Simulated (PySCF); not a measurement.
# Proton affinity of 2-propanethiol, site by site

System: 2-propanethiol, `CC(C)S` (C3H8S). Numbering: `[CH3:1][CH:2]([CH3:3])[SH:4]`

Computed at ωB97X-D3(BJ)/def2-TZVP // PBE0-D3(BJ)/def2-SVP with PySCF (density fitting, grid level 2). Zero-point and thermal terms (298.15 K, 1 bar) come from unscaled PBE0-D3(BJ)/def2-SVP harmonic frequencies, with soft modes damped to free rotors in the entropy.

```jsonl
{"site": "S4 (thiol sulfur)", "product": "CC(C)[SH2+]", "PA / kcal/mol": "195.6", "GB / kcal/mol": "188.2"}
```

PA is −ΔH and GB is −ΔG of B + H⁺ → BH⁺ in the gas phase. Sites whose products fell apart, merged with another or lost in a GFN2-xTB screen aren't listed.

In acetonitrile the product from S4 is solvated 58.2 kcal/mol more strongly than the parent (electrostatics only).

In DMSO the product from S4 is solvated 58.6 kcal/mol more strongly than the parent (electrostatics only).

Measured values (NIST Chemistry WebBook, evaluated or the median of agreeing entries): proton affinity (−ΔH) 804 kJ/mol (computed 818, difference 15); gas-phase basicity (−ΔG) 772 kJ/mol (computed 788, difference 15).

Differences come from unrounded values, so a last digit can differ from that of the printed terms.

The PySCF run behind this (12 atoms in its input) took 3.3 min on one thread of AMD EPYC 9R45, with a peak memory of 0.75 GiB. The host was shared, so the time is rough.
